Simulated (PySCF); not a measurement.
Compound: C₄H₇NO.
Z-matrix (Å and degrees, PBE0-D3(BJ)/def2-SVP geometry), rows numbered from 1:
```
C 
C   1  1.3442
C   2  1.4794  1  121.62
N   3  1.2675  2  125.88  1   179.27
O   2  1.3450  1  126.56  3   179.84
C   5  1.4008  2  118.19  1    -0.48
H   1  1.0899  2  123.69  3  -179.90
H   1  1.0905  2  118.62  3     0.16
H   3  1.1019  2  114.91  1    -0.63
H   4  1.0281  3  108.76  2     0.06
H   6  1.0970  5  106.95  2  -179.56
H   6  1.1041  5  111.32  2   -60.31
H   6  1.1042  5  111.35  2    61.21
```

Level of theory: PySCF 2.14.0, PBE0-D3(BJ)/def2-SVP geometry optimisation, gas phase.

Masses are those of the commonest isotopes; rigid-rotor values at the optimised geometry. The values belong to one conformer with, in the numbering `[H]/[N:4]=[CH:3]\[C:2](=[CH2:1])[O:5][CH3:6]`, C1–C2–C3–N4 179°, C1–C2–O5–C6 0°.

Question: Give the principal moments of inertia and the rotational constants in cm⁻¹.

Answer: Ia = 80.02, Ib = 175.73, Ic = 252.50 u·Å²; 505379 MHz·u·Å²/I gives 6316, 2876 and 2001 MHz, that is A = 0.21066, B = 0.09593, C = 0.06676 cm⁻¹.

Question: Classify the top.

Answer: An asymmetric top. Ray's parameter κ = (2B − A − C)/(A − C) = -0.595; −1 is the prolate and +1 the oblate limit.

Question: What does the inertial defect say?

Answer: Not planar: Δ = Ic − Ia − Ib = -3.25 u·Å². For a rigid frame Δ = −2 Σ m c², so Σ m c² = 1.63 u·Å² lies off the ab plane, practically all of it from hydrogen. The atom farthest from that plane is 0.91 Å away.

Question: Give the other two planar moments, Paa and Pbb, and the rms extents of the mass along the axes.

Answer: Paa = Σ m a² = (Ib + Ic − Ia)/2 = 174.11 and Pbb = Σ m b² = (Ia + Ic − Ib)/2 = 78.40 u·Å². With the mass M = 85.05 u, the rms extents √(P/M) along a, b and c are 1.43, 0.96, 0.14 Å.

Question: Give the coordinates in the principal-axis frame, origin at the centre of mass.

Answer: The sense of each axis is arbitrary; atoms in the order of the calculation.
```tsv
atom	mass (u)	a (Å)	b (Å)	c (Å)
C1	12.000	0.612	1.669	-0.003
C2	12.000	0.012	0.467	0.003
C3	12.000	-1.462	0.336	0.003
N4	14.003	-2.111	-0.753	-0.005
O5	15.995	0.620	-0.733	0.008
C6	12.000	2.021	-0.764	-0.005
H7	1.008	1.693	1.805	-0.004
H8	1.008	-0.011	2.564	-0.006
H9	1.008	-2.013	1.290	0.008
H10	1.008	-1.444	-1.536	-0.010
H11	1.008	2.317	-1.820	-0.007
H12	1.008	2.425	-0.271	-0.906
H13	1.008	2.442	-0.271	0.889
```

Question: Where do the levels up to J = 2 lie, in MHz?

Answer: Above 0(0,0):
J = 1: 1(0,1) 4877, 1(1,1) 8317, 1(1,0) 9191
J = 2: 2(0,2) 14486, 2(1,2) 17197, 2(1,1) 19821, 2(2,1) 30140, 2(2,0) 30286
Those of J = 1 are B + C, A + C and A + B.

Question: Predict some low-J microwave lines.

Answer: The dipole components are |μa| = 3.46 D, |μb| = 0.66 D, |μc| = 0.00 D; the mirror of this Cs structure is the ab plane, so μc vanishes by symmetry (the 0.01 D computed is a residue) and there are no c-type lines. The squared components, which scale the intensities, stand as 1.00 : 0.04 (a : b). Some lines, for components of 0.1 D or more:

| type | branch | J(Ka,Kc) | MHz | lower level (cm⁻¹) |
| --- | --- | --- | --- | --- |
| b | R | 4(2,2) ← 3(3,1) | 1901 | 2.143 |
| b | Q | 1(1,0) ← 1(0,1) | 4314 | 0.163 |
| a | R | 1(0,1) ← 0(0,0) | 4877 | 0.000 |
| b | Q | 2(1,1) ← 2(0,2) | 5335 | 0.483 |
| b | R | 3(1,2) ← 2(2,1) | 5524 | 1.005 |
| b | R | 2(0,2) ← 1(1,1) | 6169 | 0.277 |
| a | Q | 4(1,3) ← 4(1,4) | 8636 | 1.599 |
| a | R | 2(1,2) ← 1(1,1) | 8880 | 0.277 |
| a | R | 2(0,2) ← 1(0,1) | 9608 | 0.163 |
| b | Q | 4(1,3) ← 4(0,4) | 9781 | 1.561 |
| a | R | 2(1,1) ← 1(1,0) | 10629 | 0.307 |
| b | R | 3(0,3) ← 2(1,2) | 11359 | 0.574 |
| b | R | 4(1,3) ← 3(2,2) | 11806 | 1.493 |
| b | R | 2(1,2) ← 1(0,1) | 12320 | 0.163 |
| b | Q | 3(2,2) ← 3(1,3) | 14339 | 1.015 |
| a | R | 3(2,1) ← 2(2,0) | 15193 | 1.010 |
| b | Q | 4(2,3) ← 4(1,4) | 16225 | 1.599 |
| b | R | 4(0,4) ← 3(1,3) | 16364 | 1.015 |
| b | Q | 4(3,1) ← 4(2,2) | 17968 | 2.206 |
| a | R | 4(0,4) ← 3(0,3) | 18240 | 0.953 |
| b | Q | 3(3,0) ← 3(2,1) | 18778 | 1.517 |
| b | Q | 3(3,1) ← 3(2,2) | 19469 | 1.493 |
| b | Q | 4(3,2) ← 4(2,3) | 19836 | 2.140 |
| a | R | 4(1,3) ← 3(1,2) | 20914 | 1.190 |
| b | R | 3(2,2) ← 2(1,1) | 24951 | 0.661 |
| b | R | 4(3,2) ← 3(2,1) | 38524 | 1.517 |
| b | R | 4(4,0) ← 3(3,1) | 46679 | 2.143 |

No PBE0-D3(BJ)/def2-SVP frequencies stand behind this structure, so it isn't proved a minimum. These are rigid-rotor constants of the computed structure; measured ground-state constants (B0) also hold zero-point vibration. A rigid rotor knows nothing of internal rotation, which can split or shift real lines. Quadrupole hyperfine structure (14N) is left out.

Time and hardware: the PBE0-D3(BJ)/def2-SVP geometry optimisation behind this (13 atoms in its input) took 34 s of wall time on one thread of AMD EPYC 7B13, with a peak memory of 0.52 GiB. The host was shared with other jobs.
